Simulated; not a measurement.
# A small benchmark: atomisation enthalpy at 298 K

8 molecules, all hydrocarbons; the atomisation enthalpy at 298 K in kJ/mol, computed less measured. Shapes, held fixed at every level: PBE0-D4/def2-TZVP. Flexible molecules stand in one conformer, not always the lowest. Thermal terms are harmonic and unscaled (PBE0-D4/def2-TZVP); the spin-orbit lowering of the free atoms is taken from their spectra. Programs: an electronic-structure code. Measured values: Active Thermochemical Tables, CRC Handbook of Chemistry and Physics.

Levels: A = HF/def2-TZVPP; B = PBE-D4/def2-TZVPP; C = wB97M-V/def2-TZVPP.

| molecule | from tabulated heats | A | B | C |
| --- | --- | --- | --- | --- |
| CH3 (methyl radical) | 1224 | -273 | +11 | -1 |
| C2H4 (ethylene) | 2253 | -569 | +37 | -1 |
| C3H3 (cyclopropenyl radical) | 2318 | -667 | +110 | +11 |
| C3H4 (propyne) | 2837 | -759 | +72 | -1 |
| C4H8 (cis-2-butene) | 4619 | -1167 | +88 | +3 |
| C5H8 (1,4-pentadiene) | 5223 | -1350 | +122 | +2 |
| C5H10 (2-methyl-2-butene) | 5806 | -1469 | +112 | +4 |
| C6H10 (SMILES CC1CC=CC1) | 6467 | -1659 | +156 | +16 |

Question: Which level does best on this set, which worst, and which err to one side?

Answer: 
```
             level                    kind  mean error  mean absolute error  worst case
     HF/def2-TZVPP            Hartree–Fock      -989.1                989.1       C6H10
 PBE-D4/def2-TZVPP                     GGA       +88.5                 88.5       C6H10
wB97M-V/def2-TZVPP  range-separated hybrid        +4.1                  4.9       C6H10
```

On this set wB97M-V/def2-TZVPP has the smallest mean absolute error and HF/def2-TZVPP the largest. HF/def2-TZVPP is too low in 8 of 8; PBE-D4/def2-TZVPP is too high in 8 of 8. The tabulated value of C6H10 is in doubt (older tables, estimates, or at odds with other calculations) and kept here. Over the 7 molecules whose values aren't doubted the mean absolute errors are A 893.4; B 78.9; C 3.3. For HF/def2-TZVPP and PBE-D4/def2-TZVPP the error grows with the size of the molecule. Hartree–Fock lacks correlation and underbinds. Open shells run unrestricted. The set is small.

Timing: 32 timed runs behind this (inputs of 4 to 16 atoms) needed 0.45 s to 13 min of wall time each (median 4.5 s), on 2 to 4 threads of various AMD EPYC and Arm Neoverse processors (where recorded), plus one NVIDIA H100 GPU for 4 of the runs. Of these: PBE-D4/def2-TZVPP single point (8 runs), 0.45 to 3.1 s each on 2 to 4 threads, plus one NVIDIA H100 GPU for one of the runs; PBE0-D4/def2-TZVP vibrational analysis (8 runs), 3.1 s to 3.7 min each on 2 to 4 threads, plus one NVIDIA H100 GPU for one of the runs. The times give a sense of scale, and aren't a controlled comparison. Some hosts and some GPUs were shared, so the times are rough. The program was a development build.
